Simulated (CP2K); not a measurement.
**C4H8 (1-butene): SVWN5/6-31G(d) (spherical functions)**

What is the energy change on altering one bond length of C4H8 (1-butene) at SVWN5/6-31G* (spherical functions)? 

The results are computed with CP2K 2026.2.

## 1. The molecule

C4H8 has 12 atoms, charge 0, and is taken as a singlet. SMILES: `C=CCC`. Geometry: relaxed at PBE0-D4/def2-TZVP. This is one conformer, not always the lowest.

Bond lengths: C1–C2 1.325 Å, C2–C3 1.492 Å, C3–C4 1.525 Å, C1–H5 1.086 Å, C1–H6 1.084 Å, C2–H7 1.090 Å, C3–H8 1.094 Å, C3–H9 1.097 Å, C4–H10 1.093 Å, C4–H11 1.092 Å, C4–H12 1.092 Å. Some angles: C1–C2–C3 125.3°, C2–C3–C4 112.5°, C1–C2–H7 118.9°, C3–C2–H7 115.8°, C2–C1–H5 121.3°, C2–C1–H6 121.7°, C2–C3–H8 109.5°, C2–C3–H9 109.0°, C4–C3–H8 110.2°, C4–C3–H9 108.9°.

## 2. A single-point energy at SVWN5/6-31G(d) (spherical functions)

File qs.inp:

```
&FORCE_EVAL
  METHOD QS
  &DFT
    BASIS_SET_FILE_NAME ./6_31gs.basis
    POTENTIAL_FILE_NAME POTENTIAL
    CHARGE 0
    MULTIPLICITY 1
    &QS
      METHOD GAPW
      EPS_DEFAULT 1.0E-10
    &END QS
    &MGRID
      CUTOFF 280
      REL_CUTOFF 50
      NGRIDS 4
    &END MGRID
    &POISSON
      PERIODIC NONE
      POISSON_SOLVER MULTIPOLE
    &END POISSON
    &SCF
      SCF_GUESS ATOMIC
      EPS_SCF 1.0E-06
      MAX_SCF 50
      &OT ON
        MINIMIZER DIIS
        PRECONDITIONER FULL_ALL
      &END OT
      &OUTER_SCF
        EPS_SCF 1.0E-06
        MAX_SCF 10
      &END OUTER_SCF
    &END SCF
    &XC
      &XC_FUNCTIONAL
        &LDA_X
        &END LDA_X
        &LDA_C_VWN
        &END LDA_C_VWN
      &END XC_FUNCTIONAL
    &END XC
    &PRINT
      &MOMENTS
        PERIODIC F
        REFERENCE COM
        MAX_MOMENT 1
      &END MOMENTS
      &MO_CUBES
        NLUMO 5
        NHOMO -1
        WRITE_CUBE F
      &END MO_CUBES
      &LOWDIN ON
      &END LOWDIN
      &HIRSHFELD OFF
      &END HIRSHFELD
    &END PRINT
  &END DFT
  &SUBSYS
    &CELL
      ABC [angstrom] 9.8 12.3 9.7
      PERIODIC NONE
    &END CELL
    &COORD
      C      4.853350     7.919200     5.624850
      C      5.283850     6.903900     4.889750
      C      4.510150     5.661700     4.598550
      C      5.214350     4.406000     5.100250
      H      3.863250     7.913400     6.071150
      H      5.469050     8.792500     5.806350
      H      6.286150     6.949300     4.464350
      H      3.513850     5.739400     5.044450
      H      4.363150     5.577300     3.514650
      H      6.209350     4.309600     4.657550
      H      5.336350     4.435200     6.185350
      H      4.647850     3.507500     4.845250
    &END COORD
    &KIND C
      BASIS_SET 6-31Gs
      POTENTIAL ALL
      LEBEDEV_GRID 194
      RADIAL_GRID 100
    &END KIND
    &KIND H
      BASIS_SET 6-31Gs
      POTENTIAL ALL
      LEBEDEV_GRID 194
      RADIAL_GRID 100
    &END KIND
  &END SUBSYS
&END FORCE_EVAL

&GLOBAL
  PROJECT_NAME qs
  RUN_TYPE ENERGY
  PRINT_LEVEL MEDIUM
&END GLOBAL
```

Command:

```sh
OMP_NUM_THREADS=1 cp2k.psmp -i qs.inp -o qs.out
```

Standard output:

```text
CP2K| version string:                                       CP2K version 2026.2
[...]
 GLOBAL| Method name                                                        CP2K
[...]
 GLOBAL| Run type                                                         ENERGY
[...]
 DFT| Spin restricted Kohn-Sham (RKS) calculation                            RKS
 DFT| Multiplicity                                                             1
[...]
 DFT| Charge                                                                   0
[...]
 FUNCTIONAL| LDA_X:
[...]
 FUNCTIONAL| LDA_C_VWN:
[...]
 QS| Method:                                                                GAPW
[...]
 QS| Density cutoff [a.u.]:                                                140.0
[...]
 QS| Relative density cutoff [a.u.]:                                        25.0
[...]
                             - Atoms:                                         12
[...]
                             - Spherical basis functions:                     72
[...]
 Number of electrons:                                                         32
[...]
     1 OT DIIS     0.15E+00    0.5     0.26503345      -147.5809824649 -1.48E+02
[...]
    23 OT DIIS     0.15E+00    0.5     0.00000097      -155.6945074338 -1.08E-09
  *** SCF run converged in    23 steps ***
[...]
  Overlap energy of the core charge distribution:               0.00001257617650
  Self energy of the core charge distribution:               -127.73477814715999
  Core Hamiltonian energy:                                    -25.21628575596228
  Hartree energy:                                              51.84044306019344
  Exchange-correlation energy:                                -10.28276146030519
[...]
                     Mulliken Population Analysis
 #  Atom  Element  Kind  Atomic population                           Net charge
       1     C        1          6.387175                             -0.387175
       2     C        1          6.036611                             -0.036611
       3     C        1          6.360611                             -0.360611
       4     C        1          6.531934                             -0.531934
       5     H        2          0.849578                              0.150422
       6     H        2          0.844316                              0.155684
       7     H        2          0.860139                              0.139861
       8     H        2          0.834909                              0.165091
       9     H        2          0.825538                              0.174462
      10     H        2          0.826336                              0.173664
      11     H        2          0.817534                              0.182466
      12     H        2          0.825320                              0.174680
[...]
  Dipole moment [Debye]
    X=  0.1481427E-01 Y= -0.3532209E+00 Z= -0.1704301E+00  Total=      0.3924677
[...]
 WARNING : did not converge in ot_eigensolver
 number of iterations          299  exceeded maximum
 current gradient / target gradient   1.8643885441506857E-004  /    1.0000000000000001E-005
[...]
 HOMO - LUMO gap [eV] :    5.734165
 ENERGY| Total FORCE_EVAL ( QS ) energy [hartree]           -155.694507433827511
[...]
```

It took 13 s on 1 thread of Arm Neoverse V2, shared host; peak memory 0.57 GiB.

## 3. The distorted shape

File gas.inp:

```
&FORCE_EVAL
  METHOD QUICKSTEP
  &DFT
    BASIS_SET_FILE_NAME ./6_31gs.basis
    POTENTIAL_FILE_NAME POTENTIAL
    CHARGE 0
    MULTIPLICITY 1
    &QS
      METHOD GAPW
      EPS_DEFAULT 1.0E-10
    &END QS
    &MGRID
      CUTOFF 280
      REL_CUTOFF 50
      NGRIDS 4
    &END MGRID
    &POISSON
      PERIODIC NONE
      POISSON_SOLVER MULTIPOLE
    &END POISSON
    &SCF
      SCF_GUESS ATOMIC
      EPS_SCF 1.0E-07
      MAX_SCF 80
      ADDED_MOS 5
      &DIAGONALIZATION
        ALGORITHM STANDARD
      &END DIAGONALIZATION
      &MIXING
        METHOD BROYDEN_MIXING
        ALPHA 0.3
        NBUFFER 8
      &END MIXING
    &END SCF
    # exchange and correlation
    &XC
      &XC_FUNCTIONAL
        &LDA_X
        &END LDA_X
        &LDA_C_VWN
        &END LDA_C_VWN
      &END XC_FUNCTIONAL
    &END XC
    &PRINT
      &MOMENTS
        PERIODIC F
        REFERENCE COM
        MAX_MOMENT 1
      &END MOMENTS
      &MO ON
        ENERGIES T
        OCCUPATION_NUMBERS T
        NDIGITS 6
        &EACH
          QS_SCF 0
        &END EACH
        ADD_LAST NUMERIC
      &END MO
      &LOWDIN ON
      &END LOWDIN
      &HIRSHFELD OFF
      &END HIRSHFELD
    &END PRINT
  &END DFT
  # atoms, cell and kinds
  &SUBSYS
    &CELL
      ABC [angstrom] 10.1 12.3 9.7
      PERIODIC NONE
    &END CELL
    &COORD
      C      0.196107     1.881689     0.427022
      C      0.626607     0.866389    -0.308078
      C     -0.147093    -0.375811    -0.599278
      C      0.557107    -1.631511    -0.097578
      H     -0.793993     1.875889     0.873322
      H      0.811807     2.754989     0.608522
      H      1.628907     0.911789    -0.733478
      H     -1.442300    -0.274800    -0.019600
      H     -0.294093    -0.460211    -1.683178
      H      1.552107    -1.727911    -0.540278
      H      0.679107    -1.602311     0.987522
      H     -0.009393    -2.530011    -0.352578
    &END COORD
    &TOPOLOGY
      &CENTER_COORDINATES
      &END CENTER_COORDINATES
    &END TOPOLOGY
    &KIND C
      BASIS_SET 6-31Gs
      POTENTIAL ALL
      LEBEDEV_GRID 194
      RADIAL_GRID 100
    &END KIND
    &KIND H
      BASIS_SET 6-31Gs
      POTENTIAL ALL
      LEBEDEV_GRID 194
      RADIAL_GRID 100
    &END KIND
  &END SUBSYS
&END FORCE_EVAL
&GLOBAL
  PROJECT_NAME gas
  RUN_TYPE ENERGY
  PRINT_LEVEL MEDIUM
&END GLOBAL
```

Command:

```sh
OMP_NUM_THREADS=1 cp2k.psmp -i gas.inp > gas.out 2>&1
```

Standard output:

```text
CP2K| version string:                                       CP2K version 2026.2
[...]
 GLOBAL| Method name                                                        CP2K
[...]
 GLOBAL| Run type                                                         ENERGY
[...]
 DFT| Spin restricted Kohn-Sham (RKS) calculation                            RKS
 DFT| Multiplicity                                                             1
[...]
 DFT| Charge                                                                   0
[...]
 FUNCTIONAL| LDA_X:
[...]
 FUNCTIONAL| LDA_C_VWN:
[...]
 QS| Method:                                                                GAPW
[...]
 QS| Density cutoff [a.u.]:                                                140.0
[...]
 QS| Relative density cutoff [a.u.]:                                        25.0
[...]
                             - Atoms:                                         12
[...]
                             - Spherical basis functions:                     72
[...]
 Number of electrons:                                                         32
[...]
     1 NoMix/Diag. 0.30E+00    0.5     0.53713481      -156.1013301858 -1.56E+02
[...]
    27 Broy./Diag. 0.30E+00    0.7     0.00000009      -155.6626236814  5.99E-08
  *** SCF run converged in    27 steps ***
[...]
  Overlap energy of the core charge distribution:               0.00001179093516
  Self energy of the core charge distribution:               -127.73477814715999
  Core Hamiltonian energy:                                    -25.44904948542076
  Hartree energy:                                              52.04209160309888
  Exchange-correlation energy:                                -10.19738462336627
[...]
                     Mulliken Population Analysis
 #  Atom  Element  Kind  Atomic population                           Net charge
       1     C        1          6.378476                             -0.378476
       2     C        1          6.036956                             -0.036956
       3     C        1          6.302465                             -0.302465
       4     C        1          6.529842                             -0.529842
       5     H        2          0.847095                              0.152905
       6     H        2          0.845245                              0.154755
       7     H        2          0.853796                              0.146204
       8     H        2          0.924682                              0.075318
       9     H        2          0.823032                              0.176968
      10     H        2          0.824839                              0.175161
      11     H        2          0.812797                              0.187203
      12     H        2          0.820775                              0.179225
[...]
  Dipole moment [Debye]
    X=  0.3392733E+00 Y= -0.3656141E+00 Z= -0.2385021E+00  Total=      0.5528682
 ENERGY| Total FORCE_EVAL ( QS ) energy [hartree]           -155.662623681350993
[...]
```

Wall time 19 s (1 thread of Arm Neoverse V2, shared host); peak memory 1 GiB.

## 4. Summary of results

Level: SVWN5/6-31G* (spherical functions).

```
                                                         quantity          value
                                        first shape: total energy  -155.69451 Eh
                                       first shape: dipole moment         0.39 D
                                         first shape: HOMO energy       -6.02 eV
                                         first shape: LUMO energy       -0.28 eV
                                       first shape: HOMO–LUMO gap        5.73 eV
                                    distorted shape: total energy  -155.66262 Eh
                                   distorted shape: dipole moment         0.55 D
                                     distorted shape: HOMO energy       -6.06 eV
                                     distorted shape: LUMO energy       -0.33 eV
                                   distorted shape: HOMO–LUMO gap        5.73 eV
energy change with the C3–H8 bond stretched from 1.094 to 1.423 Å       0.868 eV
```

What this shows: With the C3–H8 bond stretched from 1.094 to 1.423 Å the energy rises by 0.87 eV (20.0 kcal/mol). The first shape isn't relaxed at this level, so the change isn't measured from a minimum.
